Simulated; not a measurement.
The input, for the program:

```yaml
crystal:
  periodic: [false, false, false]
  atoms:
    - {symbol: Se, position_ang: [0.000000, 0.000000, 0.000000]}
    - {symbol: Li, position_ang: [0.000000, 0.000000, 2.179600]}
basis:
  gaussian: {orbitals: def2-SVP}
total_charge: -1
magnetization: {spin_polarized: true, initial_magnetization: 0}
correlation: {method: ccsdt_q, electrons: outside_noble_gas}
```

```sh
$ dft run in.yaml --threads 1 --pin off --events-out ev --progress --plain --max-ram 2393MiB
```

The program prints:

```
679 factors; integrals over basis functions are off by at most 1.8e-7 eV
mean field evaluation 1: about -65497.5474 eV, gradient 6.0e0 eV
mean field evaluation 2: about -65497.5717 eV, gradient 6.0e0 eV
mean field evaluation 4: about -65497.9185 eV, gradient 8.6e-1 eV
mean field evaluation 8: about -65497.9330 eV, gradient 5.6e-2 eV
mean field evaluation 16: about -65497.5474 eV, gradient 6.0e0 eV
mean field evaluation 32: about -65498.4642 eV, gradient 4.8e-3 eV
mean field evaluation 64: about -65497.5522 eV, gradient 7.3e0 eV
mean field evaluation 96: about -65497.8901 eV, gradient 1.4e0 eV
mean field evaluation 128: about -65498.3598 eV, gradient 9.9e-1 eV
mean field evaluation 160: about -65497.6984 eV, gradient 9.8e0 eV
...
mean field -65498.46423140 eV, -2407.0241640505 hartree, gradient 2.6e-6 eV, S^2 1.008030; 15 other end points of the search recorded, 0 dependent functions left out
determinant -65498.46423140 eV, -2407.0241640505 hartree, with singles and doubles -65501.54266057 eV, -2407.1372942357 hartree
determinant -65497.99691893 eV, -2407.0069906339 hartree, with singles and doubles -65501.57059750 eV, -2407.1383208990 hartree
determinant -65497.93331946 eV, -2407.0046533966 hartree, with singles and doubles -65501.72215277 eV, -2407.1438904524 hartree
determinant -65495.77857094 eV, -2406.9254678487 hartree, with singles and doubles -65498.85513195 eV, -2407.0385293805 hartree
determinant -65495.22193222 eV, -2406.9050117530 hartree, with singles and doubles -65498.30037555 eV, -2407.0181424591 hartree
determinant -65495.07806470 eV, -2406.8997247194 hartree, with singles and doubles -65498.24335726 eV, -2407.0160470756 hartree
determinant -65498.46423140 eV, -2407.0241640505 hartree, with singles and doubles -65501.54731542 eV, -2407.1374652982 hartree
determinant -65497.99691893 eV, -2407.0069906339 hartree, with singles and doubles -65501.70456174 eV, -2407.1432439941 hartree
determinant -65497.93331946 eV, -2407.0046533966 hartree, with singles and doubles -65501.73151634 eV, -2407.1442345571 hartree
15 core orbitals not correlated: weight in the atoms' cores, before any rotation towards them, 1.000 or more for the frozen orbitals, at most 0.000 for the correlated occupied ones
reference -65497.93331946 eV, -2407.0046533966 hartree; 4, 4 occupied and 22, 22 virtual orbitals, 679 factors
second order -3.48477086 eV of doubles, -0.00000000 eV of singles
...
cycle   9  -3.98477429 eV  change   -1.4e-3 eV  update   1.1e-3
cycle  10  -3.98431996 eV  change    4.5e-4 eV  update   5.0e-4
cycle  11  -3.98401835 eV  change    3.0e-4 eV  update   2.6e-4
cycle  12  -3.98420934 eV  change   -1.9e-4 eV  update   8.5e-5
cycle  13  -3.98422430 eV  change   -1.5e-5 eV  update   5.8e-5
cycle  14  -3.98422165 eV  change    2.7e-6 eV  update   1.5e-5
cycle  15  -3.98423144 eV  change   -9.8e-6 eV  update   7.6e-6
cycle  16  -3.98423368 eV  change   -2.2e-6 eV  update   4.2e-6
cycle  17  -3.98423313 eV  change    5.6e-7 eV  update   1.7e-6
cycle  18  -3.98423329 eV  change   -1.6e-7 eV  update   6.9e-7
perturbative correction -0.03080125 eV, -0.0011319252 hartree
Total energy: -65501.94835401 eV, -2407.1522031946 hartree
```

The T1 diagnostic is 0.056.

Ran on 1 thread of Intel Xeon, shared host: 24 s wall, 0.15 GiB peak host memory.
